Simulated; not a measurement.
Species: CH5N, charge 0, singlet. CH5N (methanamine, SMILES CN).
B3LYP-D3(BJ)/def2-TZVP minimum from the program:
```
C
H 1 1.0912
H 1 1.0912 2 107.19
H 1 1.0988 2 107.88 3 -115.94
N 1 1.4624 2 109.21 3 118.20
H 5 1.0129 1 110.75 2 -179.27
H 5 1.0129 6 106.88 1 120.72
```

Property: enthalpy of formation at 298 K (by atomisation, with harmonic B3LYP-D3(BJ) thermal terms and the atoms' measured values of the G2/97 table; no spin-orbit terms), in kcal/mol. Open shells are spin-unrestricted; no spin-orbit coupling. CBS(X,Y): correlation extrapolated as X^-3, Hartree-Fock from the larger set (Q,5: extrapolated as (X+1)exp(-9√X)). A bracket is a step between two methods taken in the basis named. The functionals are non-relativistic, so their misses hold any scalar relativity. Double hybrids freeze cores in their MP2 part. '+ core + X2C': CCSD(T) terms for core correlation (cc-pwCVTZ) and scalar relativity (cc-pVTZ-DK). For partners of very few electrons the exact lower level stands in for a higher one.

Measured: -5.0 kcal/mol, -20.9 kJ/mol (Active Thermochemical Tables 1.112 (ions: stationary electron), as tabulated in the package chemicals); atomic spin-orbit terms, which the calculations lack, would raise the computed values.

Q: How far off this value is PBE/def2-TZVPD, in which direction, and which of these levels come nearer: PBE0/def2-TZVPD, wB97M-V/def2-TZVPD, B2PLYP/def2-TZVPD, CCSD(T)/CBS(cc-pVQZ,cc-pV5Z) + core + X2C?

A: PBE gives -12.7 kcal/mol, 7.7 kcal/mol below it. Errors of the others: PBE0/def2-TZVPD 2.1; wB97M-V/def2-TZVPD -0.9; B2PLYP/def2-TZVPD 7.1; CCSD(T)/CBS(cc-pVQZ,cc-pV5Z) + core + X2C 0.0; CCSD(T)/CBS(cc-pVQZ,cc-pV5Z) + [CCSDT(Q) - CCSD(T)]/cc-pVDZ + core + X2C -0.3 kcal/mol. Nearer than PBE: PBE0/def2-TZVPD, wB97M-V/def2-TZVPD, B2PLYP/def2-TZVPD, CCSD(T)/CBS(cc-pVQZ,cc-pV5Z) + core + X2C, CCSD(T)/CBS(cc-pVQZ,cc-pV5Z) + [CCSDT(Q) - CCSD(T)]/cc-pVDZ + core + X2C.
